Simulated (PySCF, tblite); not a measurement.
Isomers of C3H7P, one GFN2-xTB conformer each. Single-point energies are computed at PBE0/pcSseg-1 (PySCF, gas phase, no added dispersion term), electronic only.

Problem. Rank them by PBE0/pcSseg-1 energy, lowest first (kJ/mol).
A. `[H]/[P:4]=[CH:3]\[CH2:2][CH3:1]` with C1–C2–C3–P4 116°
B. `[CH2:1]=[C:2]([CH3:3])[PH2:4]` with C1–C2–P4–H -25° and -118°
C. `CC(C)=P`
D. `C1CPC1`
E. `[CH2:1]=[CH:2][PH:3][CH3:4]` with C1–C2–P3–C4 121°

Solution. D (0.0), C (6.4), E (21.3), A (21.6), B (22.9).

As drawn, the lowest has a four-membered ring, which the highest lacks; the highest has a C=C bond outside aromatic rings, which the lowest lacks. Neighbours about 10 kJ/mol apart or less (C1CPC1 and CC(C)=P; C=CPC and [H]/P=C\CC; [H]/P=C\CC and C=C(C)P) can change places with a better method, another conformer or zero-point energy. GFN2-xTB itself gives, in the same order: 0.0, 33.8, 65.1, 48.9, 47.1. Both levels put the same isomer lowest; measured from each level's own lowest isomer, the values differ by up to 43.8 kJ/mol (C=CPC: 65.1 against 21.3).

Problem. Which frontier levels, dipoles and rotational constants go with these structures?

Solution. 
```csv
SMILES,"HOMO (eV, PBE0/pcSseg-1)",LUMO (eV),dipole (D),"A, B, C (MHz)"
C1CPC1,-6.75,0.47,1.37,"9763, 6266, 4346"
CC(C)=P,-6.94,-1.30,1.97,"8542, 4714, 3156"
C=CPC,-6.65,-0.13,1.22,"13057, 3515, 3110"
[H]/P=C\CC,-7.31,-1.47,1.80,"19939, 2633, 2617"
C=C(C)P,-6.87,0.07,1.01,"8891, 4572, 3144"
```

Problem. What happens when harmonic zero-point energies from GFN2-xTB frequencies are added?

Solution. 
```json
{"SMILES": "C1CPC1", "ZPE (kJ/mol)": "238.3", "electronic (kJ/mol)": "0.0", "with ZPE (kJ/mol)": "0.0"}
{"SMILES": "CC(C)=P", "ZPE (kJ/mol)": "233.1", "electronic (kJ/mol)": "6.4", "with ZPE (kJ/mol)": "1.2"}
{"SMILES": "C=CPC", "ZPE (kJ/mol)": "228.2", "electronic (kJ/mol)": "21.3", "with ZPE (kJ/mol)": "11.2"}
{"SMILES": "[H]/P=C\\CC", "ZPE (kJ/mol)": "234.9", "electronic (kJ/mol)": "21.6", "with ZPE (kJ/mol)": "18.2"}
{"SMILES": "C=C(C)P", "ZPE (kJ/mol)": "225.6", "electronic (kJ/mol)": "22.9", "with ZPE (kJ/mol)": "10.2"}
```

The zero-point energies span 12.7 kJ/mol. The lowest isomer stays, but the order above it changes.

Problem. As an exercise, what shares would exp(−E/RT) give at 1000 K from these electronic energies alone (no entropy, no degeneracies)?

Solution. RT = 8.314 kJ/mol: C1CPC1 59.5 %, CC(C)=P 27.7 %, C=CPC 4.6 %, [H]/P=C\CC 4.4 %, C=C(C)P 3.8 %.

Wall-clock times with 11 atoms in the input, where recorded: PBE0/pcSseg-1 NMR shielding in PySCF (5 runs), 6.8 to 26 s each. They ran on one thread of Arm Neoverse V1 (where recorded). Some hosts were shared with other jobs, which can slow a run.
